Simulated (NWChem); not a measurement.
# trifluoromethane (CHF₃)

SMILES: FC(F)F
```xyz
5

F      0.0778    -0.6307     1.0784
C     -0.3318     0.0262     0.0000
F      0.0778    -0.6307    -1.0784
F      0.2246     1.2314     0.0000
H     -1.4316     0.1128     0.0000
```
Charge 0, spin multiplicity 1.

All runs are NWChem calculations. The geometry was optimised at PBE0/def2-SVP, a minimum by its harmonic frequencies.

Symmetry labels belong to the abelian group Cs used in the runs, with the axes of the coordinates shown; states degenerate in a higher group split over its labels.

B3LYP has NWChem's definition, with VWN1-RPA local correlation.

Question: List the lowest 6 singlet excitations that TD-B3LYP/def2-SVP, VWN1-RPA local correlation gives, with oscillator strengths.

Answer: 
```tsv
state	symmetry	energy (eV)	wavelength (nm)	f
1	a'	11.87	104	0.192
2	a"	12.04	103	0.000
3	a'	12.68	98	0.006
4	a"	12.68	98	0.006
5	a'	13.32	93	0.030
6	a"	13.32	93	0.030
```
